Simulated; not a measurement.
**SiP⁺, triplet: the ladder up to full CI**

Geometry: a point of a stretch scan, not a stationary point.

```
atom   x (Å)   y (Å)   z (Å)
  Si  0.0000  0.0000  0.0000
   P  0.0000  0.0000  1.7560
```

Basis 6-31G. Only valence electrons are correlated (noble-gas cores frozen), which leaves 8 electrons in 16 orbitals. Prefix R: restricted or restricted open-shell reference; prefix U: unrestricted.

Full CI is exact within this basis and frozen core; it isn't the basis-set limit. The frozen core follows each run's orbitals, which can shift R against U totals by a few meV.

For open shells CISD is restricted-active-space CI with the open shells as a complete middle space.

The UHF ⟨S²⟩ is 2.017, the T1 diagnostic (RCCSD) is 0.0361 and the largest doubles amplitude (RCCSD) is 0.117. The T1 diagnostic (UCCSD) is 0.0285.

Question: From what is known of these methods and the diagnostics, rank them by the size of their error in total energy against full CI in 6-31G, smallest first (an estimate: the text doesn't fix the numbers).
A. RMP2
B. UCCSDTQ
C. RCCSD
D. RCCSDT
E. CISD

Answer: B (0.2 kJ/mol), D (1.6 kJ/mol), C (12.9 kJ/mol), E (23.5 kJ/mol), A (52.3 kJ/mol).

All errors are against full CI in 6-31G. Within each family the higher level lies nearer, as is usual though not guaranteed.

The full-CI state has the irrep B2 of C2v, in the program's axes (one component, if the state is degenerate).

Natural occupations of full CI about the gap: 1.983 1.920 1.913 1.020 0.980 0.084 0.055 0.021 0.007 0.005; effectively unpaired electrons, Σ n²(2−n)², 2.09.

Time and hardware: 24 timed runs behind this (inputs of 2 atoms) took 0.39 to 18 s of wall time each (median 1.5 s), on one thread of Arm Neoverse V2. Among them: CCSD(T)/6-31G (2 runs), 1.1 to 1.6 s each; CCSDT(Q)/6-31G (2 runs), 3.4 to 3.8 s each; CCSDTQ/6-31G (2 runs), 18 s each. Launch command: `dft run in.yaml --threads 1 --pin off --events-out ev --progress --plain --max-ram 2393MiB`. Each time covers all that its run computed. The hosts were shared, and the program was a development build.
